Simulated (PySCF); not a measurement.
C2F3N, charge +1, doublet, at a GFN2-xTB geometry of the parent state (a state made from the parent by changing its charge; the spin is typed, not shown lowest).

Input for PySCF:
```python
from pyscf import gto, scf

mol = gto.M(
    atom='''
C    -0.000324    0.003260   -0.307768
C     0.001231   -0.012387    1.169363
F    -0.008066    1.253823   -0.776566
F     1.081443   -0.608086   -0.797436
F    -1.075871   -0.620639   -0.795299
N     0.002429   -0.024446    2.307734
''',
    basis='def2-sv(p)',
    charge=1,
    spin=1,
    verbose=4,
)

mf = scf.ROHF(mol)
mf.kernel()
```

Problem. What does this run give for the total energy?

Solution. 
total energy: -427.6458 Eh

This value belongs to the state on which the SCF converged, which isn't shown to be the lowest.
